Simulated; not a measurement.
Geometry (Å), basis def2-TZVP:
```xyz
6

C      0.11018    -0.00298     1.00069
C      0.00658    -0.64354    -0.44489
C     -0.02122     0.64795    -0.43798
H     -0.92944    -0.02761     1.42084
H      0.21075    -1.50599    -1.07199
H      0.14550     1.52504    -1.05578
```

Output of a run of the program:

```
Functional definition: PBE0
integrals: 0.02 GiB planned
672 factors; their error is unknown
mean field: 0.29 GiB planned
mean field evaluation 1: about -3149.4729 eV, gradient 2.8e1 eV
mean field evaluation 2: about -3147.4997 eV, gradient 3.9e1 eV
mean field evaluation 4: about -3151.7109 eV, gradient 1.4e0 eV
mean field evaluation 8: about -3151.7144 eV, gradient 4.1e-2 eV
mean field -3151.71440062 eV, -115.8233679142 hartree, gradient 5.0e-5 eV, S^2 0.000000; 0 other end points of the search recorded, 0 dependent functions left out
reference -3151.71442342 eV, -115.8233687520 hartree; 11, 11 occupied and 100, 100 virtual orbitals, 672 factors
Total energy: -3151.71442342 eV, -115.8233687520 hartree
```

Problem. Write an input that produces this run.

Solution. This is not unique; one that fits is 
Input:
```yaml
crystal:
  periodic: [false, false, false]
  atoms:
    - {symbol: C, position_ang: [0.11017686, -0.00298019, 1.00069413]}
    - {symbol: C, position_ang: [0.00657930, -0.64353847, -0.44488908]}
    - {symbol: C, position_ang: [-0.02122354, 0.64794511, -0.43798179]}
    - {symbol: H, position_ang: [-0.92943803, -0.02760792, 1.42083811]}
    - {symbol: H, position_ang: [0.21074686, -1.50598837, -1.07199433]}
    - {symbol: H, position_ang: [0.14549544, 1.52503758, -1.05578336]}
basis:
  gaussian:
    orbitals: def2-TZVP
hamiltonian:
  xc: {name: PBE0}
total_charge: -1
```
